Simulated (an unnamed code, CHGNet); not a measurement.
How the lattice constant a of 1T (CdI2-type) TaSe2 (undistorted form, which takes a superstructure on cooling) moves with the method

No measured value is used here.

```tsv
level (code)	value (Å)
CHGNet 0.3.0	3.507
LDA (unnamed code)	[?]
PBE (unnamed code)	3.497
PBE+SOC (unnamed code)	3.495
rVV10 (unnamed code)	[?]
HSE06 (unnamed code)	3.478
PBE0 (unnamed code)	3.479
```

Q: Complete the blanks.

A: 
- LDA (unnamed code), value (Å): 3.404
- rVV10 (unnamed code), value (Å): 3.530

Density-functional levels without +SOC have no spin–orbit coupling. CHGNet 0.3.0, LDA, PBE, PBE+SOC, rVV10, HSE06, PBE0: the relaxation could not lower the start's symmetry, so the cell can be a saddle point above a distorted one. LDA: LDA has no dispersion term either, though it tends to give short spacings of layers, chains or molecules. PBE, PBE+SOC, HSE06, PBE0: the cell comes from a level without a dispersion term, which matters for the spacing of layers, chains or molecules. Cutoffs and k meshes differ between the levels. The unnamed code's density-functional and Hartree–Fock values are scalar-relativistic unless marked +SOC, with PAW data made under PBE.

Machine-learned potentials (CHGNet 0.3.0) are trained on DFT data: a solid inside that data is no test of them.
